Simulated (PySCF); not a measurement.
**C3H8S (1-propanethiol) at 6 levels**

Wanted: a comparison of 6 runs (B3LYP/def2-SVP, M06-2X/def2-SVP, M06-L/def2-SVP, PBE/def2-SVP, wB97X/def2-SVP, CCSD(T)/def2-SVP) of C3H8S (1-propanethiol). The job is set up through a Python script.

The results are computed with PySCF 2.14.0.

1 further run of the same task is left out (set aside as unsound or not needed).

## 1. The molecule

C3H8S: 12 atoms, total charge 0, spin state singlet. As SMILES, `CCCS`. Geometry: relaxed at PBE0-D4/def2-TZVP. This is one conformer, not always the lowest.

Bond lengths: C1–C2 1.517 Å, C2–C3 1.519 Å, C3–S4 1.814 Å, C1–H5 1.094 Å, C1–H6 1.092 Å, C1–H7 1.092 Å, C2–H8 1.097 Å, C2–H9 1.094 Å, C3–H10 1.092 Å, C3–H11 1.093 Å, S4–H12 1.342 Å. Some angles: C1–C2–C3 113.9°, C2–C3–S4 115.3°, C1–C2–H8 109.5°, C1–C2–H9 109.9°, C3–C2–H8 107.6°, C3–C2–H9 109.0°, C2–C1–H5 111.2°, C2–C1–H6 111.2°, C2–C1–H7 111.1°, C2–C3–H10 110.3°.

## 2. A single-point energy at B3LYP/def2-SVP (run 1)

The input, run.py:

```python
from pyscf import gto, dft

mol = gto.M(
    atom='''
C   -1.283300  -0.379200  -0.272800
C    0.045200  -0.724800   0.373600
C    1.180600   0.206600  -0.015700
S    1.010700   1.918500   0.559900
H   -1.199600  -0.359800  -1.363700
H   -1.640700   0.599300   0.056300
H   -2.049500  -1.112000  -0.012100
H    0.337600  -1.742000   0.086700
H   -0.058900  -0.723300   1.462800
H    2.117600  -0.129200   0.434600
H    1.332400   0.212800  -1.097800
H    0.025600   2.287900  -0.272500
''',
    basis='def2-svp',
    verbose=3,
    max_memory=1860,
)

mf = dft.RKS(mol)
mf.xc = 'b3lyp'
mf.grids.level = 5
mf.conv_tol = 1e-10
mf.kernel()
if not mf.converged:
    mf = mf.newton().run(mf.mo_coeff, mf.mo_occ)

e_tot = mf.e_tot
print('E(%s) = %.9f' % ('B3LYP', e_tot))
```

On the command line:

```console
$ OMP_NUM_THREADS=1 python run.py
```

Log:

```text
converged SCF energy = -517.13381768707
E(B3LYP) = -517.133817687
```

Wall time 26 s (1 thread of Intel Xeon at 2.70GHz, shared host); peak memory 0.52 GiB.

## 3. The energy at M06-2X/def2-SVP (run 2)

The input, start.xyz:

```xyz
12
C3H8S
C     -1.283300    -0.379200    -0.272800
C      0.045200    -0.724800     0.373600
C      1.180600     0.206600    -0.015700
S      1.010700     1.918500     0.559900
H     -1.199600    -0.359800    -1.363700
H     -1.640700     0.599300     0.056300
H     -2.049500    -1.112000    -0.012100
H      0.337600    -1.742000     0.086700
H     -0.058900    -0.723300     1.462800
H      2.117600    -0.129200     0.434600
H      1.332400     0.212800    -1.097800
H      0.025600     2.287900    -0.272500
```

The input, run.py:

```python
# CCCS
from pyscf import gto, dft

mol = gto.M(
    atom='start.xyz',
    basis='def2-svp',
    spin=0,
    charge=0,
    max_memory=1860,
    verbose=3,
)

mf = dft.RKS(mol)
mf.xc = 'm06-2x'
mf.grids.level = 5
mf.conv_tol = 1e-10
mf.kernel()
if not mf.converged:
    mf = mf.newton().run(mf.mo_coeff, mf.mo_occ)

etot = mf.e_tot
print('E(%s) = %.9f' % ('M06-2X', etot))
```

On the command line:

```console
$ OMP_NUM_THREADS=1 python run.py
```

Log:

```text
converged SCF energy = -517.024725950151
E(M06-2X) = -517.024725950
```

Wall time 47 s (1 thread of Intel Xeon at 2.70GHz, shared host); peak memory 0.57 GiB.

Run 3 isn't shown in full; the table further down has it.

## 4. The energy at PBE/def2-SVP (run 4)

The input, input.py:

```python
from pyscf import gto, dft

molecule = gto.M(
    atom='''
C     -2.425086    -0.716584    -0.515517
C      0.085416    -1.369673     0.706002
C      2.231011     0.390417    -0.029669
S      1.909946     3.625440     1.058058
H     -2.266915    -0.679923    -2.577020
H     -3.100474     1.132513     0.106392
H     -3.872994    -2.101375    -0.022866
H      0.637972    -3.291903     0.163839
H     -0.111305    -1.366839     2.764291
H      4.001684    -0.244153     0.821275
H      2.517871     0.402134    -2.074541
H      0.048377     4.323504    -0.514950
''',
    unit='bohr',
    spin=0,
    verbose=3,
    basis='def2-svp',
    max_memory=1860,
)

mf = dft.RKS(molecule)
mf.xc = 'pbe'
mf.conv_tol = 1e-10
mf.grids.level = 5
mf.kernel()
if not mf.converged:
    mf = mf.newton().run(mf.mo_coeff, mf.mo_occ)

etot = mf.e_tot
print('Final energy', etot)
```

On the command line:

```console
$ OMP_NUM_THREADS=1 python input.py
```

Log:

```text
converged SCF energy = -516.764191464724
Final energy -516.7641914647237
```

Wall time 32 s (1 thread of Intel Xeon at 2.70GHz, shared host); peak memory 0.52 GiB.

Run 5 isn't shown in full; the table further down has it.

## 5. The energy at CCSD(T)/def2-SVP (run 6)

The input, job.py:

```python
from pyscf import gto, cc

mol = gto.M(
    atom=[
    ('C', (-1.283300, -0.379200, -0.272800)),
    ('C', (0.045200, -0.724800, 0.373600)),
    ('C', (1.180600, 0.206600, -0.015700)),
    ('S', (1.010700, 1.918500, 0.559900)),
    ('H', (-1.199600, -0.359800, -1.363700)),
    ('H', (-1.640700, 0.599300, 0.056300)),
    ('H', (-2.049500, -1.112000, -0.012100)),
    ('H', (0.337600, -1.742000, 0.086700)),
    ('H', (-0.058900, -0.723300, 1.462800)),
    ('H', (2.117600, -0.129200, 0.434600)),
    ('H', (1.332400, 0.212800, -1.097800)),
    ('H', (0.025600, 2.287900, -0.272500)),
],
    spin=0,
    verbose=4,
    basis='def2-svp',
    max_memory=1860,
)

myscf = mol.RHF()
myscf.conv_tol = 1e-10
myscf.kernel()
if not myscf.converged:
    myscf = myscf.newton().run(myscf.mo_coeff, myscf.mo_occ)

mycc = cc.CCSD(myscf, frozen=8)
mycc.kernel()
e_t = mycc.ccsd_t()
e_final = mycc.e_tot + e_t
print('E(%s) = %.9f' % ('CCSD(T)', e_final))
```

On the command line:

```console
$ OMP_NUM_THREADS=1 python job.py
```

Log:

```text
PySCF version 2.14.0

[... 68 lines left out ...]
converged SCF energy = -515.581523120083
[... 12 lines left out ...]
Init t2, MP2 energy = -516.153177397225  E_corr(MP2) -0.57165427714254
[... 11 lines left out ...]
CCSD converged
[... 2 lines left out ...]
E(CCSD(T)) = -516.230719492
```

It took 52 s on 1 thread of Intel Xeon at 2.70GHz, shared host; peak memory 0.65 GiB.

## 6. All runs side by side

```csv
run,level,integration grid,frozen core orbitals,energy (Eh),dipole moment (D) of the reference,HOMO energy (eV),LUMO energy (eV),wall time
1,B3LYP/def2-SVP,5,–,-517.133818,1.50,-6.32,0.88,26 s
2,M06-2X/def2-SVP,5,–,-517.024726,1.60,-7.81,2.00,47 s
3,M06-L/def2-SVP,5,–,-517.099625,1.70,-5.60,0.64,48 s
4,PBE/def2-SVP,5,–,-516.764191,1.53,-5.31,0.20,32 s
5,wB97X/def2-SVP,5,–,-517.083969,1.64,-9.04,3.30,47 s
6,CCSD(T)/def2-SVP,–,8,-516.230719,1.70,-9.57,4.38,52 s
```

## 7. Outcome

```
                                          quantity          value
                               run 6: total energy  -516.23072 Eh
       run 6: dipole moment (Hartree–Fock density)         1.70 D
        run 6: HOMO energy (Hartree–Fock orbitals)       -9.57 eV
        run 6: LUMO energy (Hartree–Fock orbitals)        4.38 eV
      run 6: HOMO–LUMO gap (Hartree–Fock orbitals)       13.95 eV
run 6: correlation energy (8 core orbitals frozen)     -649.2 mEh
                             run 6: (T) correction     -18.20 mEh
                              run 6: T1 diagnostic          0.007
```

**Reading.** Over runs 1, 2, 3, 4, 5 the dipole moment (its size) runs from 1.50 D (B3LYP/def2-SVP) to 1.70 D (M06-L/def2-SVP). Over runs 1, 2, 3, 4, 5 the HOMO–LUMO gap runs from 5.51 eV (PBE/def2-SVP) to 12.35 eV (wB97X/def2-SVP). Totals of different functionals can't be ranked against each other. All runs together took 4.2 min, the longest 52 s.
